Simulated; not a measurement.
Nudged elastic band run: C2H5S

input.yaml

```yaml
crystal:
  periodic: [false, false, false]
  atoms:
    - { symbol: C, position_ang: [-0.792481, 1.052443, -0.760084] }
    - { symbol: S, position_ang: [0.893946, 0.639592, -0.51804] }
    - { symbol: C, position_ang: [0.655629, -0.87491, 0.474798] }
    - { symbol: H, position_ang: [-1.537846, 0.706844, -0.039623] }
    - { symbol: H, position_ang: [-0.985501, 1.99994, -1.266836] }
    - { symbol: H, position_ang: [0.086639, -0.667161, 1.393644] }
    - { symbol: H, position_ang: [1.644813, -1.260816, 0.756273] }
    - { symbol: H, position_ang: [0.126801, -1.653032, -0.095833] }
magnetization:
  spin_polarized: true
  initial_magnetization: 1
basis:
  gaussian: { orbitals: STO-3G }
hamiltonian:
  xc: r2scan
  dispersion: d4
neb:
  order_check: false
  images: 7
  f_tol: 0.05
  max_iterations: 60
  final_atoms:
    - { symbol: C, position_ang: [-0.79745086, 1.19786889, -0.48632692] }
    - { symbol: S, position_ang: [0.88846063, 0.79368495, -0.22722459] }
    - { symbol: C, position_ang: [0.65575151, -0.88248906, 0.46045114] }
    - { symbol: H, position_ang: [-0.99109655, 2.14548298, -0.99268188] }
    - { symbol: H, position_ang: [-1.52636898, 0.39588412, -0.62504066] }
    - { symbol: H, position_ang: [0.0938896, -0.85743954, 1.40629876] }
    - { symbol: H, position_ang: [1.6468893, -1.31417873, 0.65506695] }
    - { symbol: H, position_ang: [0.12192536, -1.53591361, -0.2462438] }
  initial_path:
    images:
      - { positions_ang: [[-0.792481, 1.052443, -0.760084], [0.893946, 0.639592, -0.51804], [0.655629, -0.87491, 0.474798], [-1.537846, 0.706844, -0.039623], [-0.985501, 1.99994, -1.266836], [0.086639, -0.667161, 1.393644], [1.644813, -1.260816, 0.756273], [0.126801, -1.653032, -0.095833]] }
      - { positions_ang: [[-0.77835182, 1.08139214, -0.69914849], [0.88062858, 0.68319051, -0.42367695], [0.64640695, -0.87872402, 0.45558537], [-1.50419443, 0.92680486, 0.00709167], [-1.02293854, 1.74216577, -1.34166881], [0.05992966, -0.73142425, 1.36667306], [1.64582454, -1.26788124, 0.74640188], [0.16469508, -1.61262377, -0.16695874]] }
      - { positions_ang: [[-0.76422264, 1.11034127, -0.63821298], [0.86731115, 0.72678902, -0.32931389], [0.63718489, -0.88253805, 0.43637274], [-1.47054287, 1.14676572, 0.05380634], [-1.06037608, 1.48439155, -1.41650161], [0.03322031, -0.7956875, 1.33970213], [1.64683608, -1.27494648, 0.73653075], [0.20258915, -1.57221554, -0.23808447]] }
      - { positions_ang: [[-0.75009347, 1.13929041, -0.57727747], [0.85399373, 0.77038753, -0.23495084], [0.62796284, -0.88635207, 0.41716011], [-1.4368913, 1.36672658, 0.10052102], [-1.09781362, 1.22661732, -1.49133442], [0.00651097, -0.85995075, 1.31273119], [1.64784763, -1.28201172, 0.72665963], [0.24048323, -1.53180731, -0.30921021]] }
      - { positions_ang: [[-0.73596429, 1.16823955, -0.51634196], [0.8406763, 0.81398605, -0.14058779], [0.61874079, -0.8901661, 0.39794747], [-1.40323974, 1.58668744, 0.14723569], [-1.13525116, 0.9688431, -1.56616723], [-0.02019837, -0.924214, 1.28576026], [1.64885917, -1.28907696, 0.71678851], [0.2783773, -1.49139908, -0.38033595]] }
      - { positions_ang: [[-0.75133593, 1.17564688, -0.5088382], [0.85262238, 0.80891077, -0.16224699], [0.62799347, -0.88824684, 0.41357339], [-1.30020394, 1.72638632, -0.1377437], [-1.23303061, 0.82560335, -1.33088559], [0.00832362, -0.90752038, 1.31589488], [1.6483667, -1.2953524, 0.70135812], [0.23926432, -1.50252771, -0.34681291]] }
      - { positions_ang: [[-0.76670757, 1.18305422, -0.50133444], [0.86456847, 0.8038355, -0.18390619], [0.63724615, -0.88632758, 0.42919931], [-1.19716815, 1.86608521, -0.4227231], [-1.33081007, 0.68236361, -1.09560394], [0.03684561, -0.89082677, 1.34602951], [1.64787424, -1.30162784, 0.68592773], [0.20015133, -1.51365634, -0.31328988]] }
      - { positions_ang: [[-0.78207922, 1.19046156, -0.49383068], [0.87651455, 0.79876022, -0.20556539], [0.64649883, -0.88440832, 0.44482523], [-1.09413235, 2.0057841, -0.70770249], [-1.42858953, 0.53912386, -0.8603223], [0.06536761, -0.87413316, 1.37616413], [1.64738177, -1.30790328, 0.67049734], [0.16103834, -1.52478498, -0.27976684]] }
      - { positions_ang: [[-0.79745086, 1.19786889, -0.48632692], [0.88846063, 0.79368495, -0.22722459], [0.65575151, -0.88248906, 0.46045114], [-0.99109655, 2.14548298, -0.99268188], [-1.52636898, 0.39588412, -0.62504066], [0.0938896, -0.85743954, 1.40629876], [1.6468893, -1.31417873, 0.65506695], [0.12192536, -1.53591361, -0.2462438]] }
```

Run as:

```bash
$ dft run input.yaml --threads 1 --pin off --max-ram 2048MiB --backend cpu --events-out ev --progress --plain --runs-dir out
```

Output, in part (warnings, iteration lines, the closing report on the highest movable image, with atoms numbered from 0):

```
NEB end point (image 0): max|allowed force component| = 3.015e-3 eV/Å (the criterion of neb.relax_end_points is 1.000e-2)
NEB end point (image 8): max|allowed force component| = 5.280e-3 eV/Å (the criterion of neb.relax_end_points is 1.000e-2)
NEB iter   1: max|band force component| = 2.315e1 eV/Å  barrier→ = 3.8341 eV  barrier← = 3.8342 eV  Δτ_max = 0.1960 Å  (223 SCF iters)
NEB iter   2: max|band force component| = 2.170e0 eV/Å  barrier→ = 0.4025 eV  barrier← = 0.4026 eV  Δτ_max = 0.0832 Å  (195 SCF iters)
NEB iter   3: max|band force component| = 9.885e-1 eV/Å  barrier→ = 0.3243 eV  barrier← = 0.3243 eV  Δτ_max = 0.0895 Å  (189 SCF iters)
NEB iter   4: max|band force component| = 2.789e-1 eV/Å  barrier→ = 0.3187 eV  barrier← = 0.3188 eV  CI = image 4  Δτ_max = 0.0481 Å  (191 SCF iters)
NEB iter   5: max|band force component| = 2.082e-1 eV/Å  barrier→ = 0.3186 eV  barrier← = 0.3187 eV  CI = image 4  Δτ_max = 0.0052 Å  (173 SCF iters)
NEB iter   6: max|band force component| = 8.943e-2 eV/Å  barrier→ = 0.3185 eV  barrier← = 0.3185 eV  CI = image 4  Δτ_max = 0.0014 Å  (150 SCF iters)
NEB iter   7: max|band force component| = 2.939e-2 eV/Å  barrier→ = 0.3185 eV  barrier← = 0.3185 eV  CI = image 4  Δτ_max = 0.0000 Å  (310 SCF iters)
Total energy: -12841.67593626 eV, -471.9228862571 hartree
Atom 0 at    -0.767038     1.180640    -0.563453 Å, force    -0.002923     0.000665    -0.000913 eV/Å
Atom 1 at     0.913889     0.826325    -0.146023 Å, force    -0.000393    -0.001199     0.000480 eV/Å
Atom 2 at     0.665877    -0.899952     0.423364 Å, force     0.000923     0.000959    -0.000284 eV/Å
Atom 3 at    -1.459590     1.621614     0.165160 Å, force     0.001902    -0.000871    -0.001073 eV/Å
Atom 4 at    -1.157625     1.004579    -1.574107 Å, force     0.001121     0.000181     0.001986 eV/Å
Atom 5 at    -0.018169    -0.954001     1.284424 Å, force    -0.000235     0.000171     0.000055 eV/Å
Atom 6 at     1.644575    -1.292773     0.732452 Å, force    -0.000332     0.000181    -0.000024 eV/Å
Atom 7 at     0.270081    -1.543532    -0.377518 Å, force    -0.000063    -0.000087    -0.000227 eV/Å
Dipole moment:    -0.103955    -0.130995     0.028430 e Å
```

The run converged. A vibrational analysis at the climbing image gives one clearly imaginary mode, 413i cm⁻¹: a first-order saddle point. Limits of this set-up: minimal basis.

Final band (atoms are numbered from 1 in the order of the input):

```csv
image,path coordinate (Å),energy (kJ/mol),dihedral H5–C1–S2–C3 (°)
0,0.00,0.0,175
1,0.42,2.4,-167
2,0.84,11.7,-140
3,1.27,24.2,-114
4,1.69,30.7,-91
5,2.11,24.2,-71
6,2.54,11.6,-55
7,2.96,2.3,-41
8,3.38,0.0,-25
```

Time of the run: 4.2 min on 1 thread of Intel(R) Xeon(R) Processor @ 2.50GHz (Skylake/Cascade Lake) (shared host), peak memory 0.15 GiB.
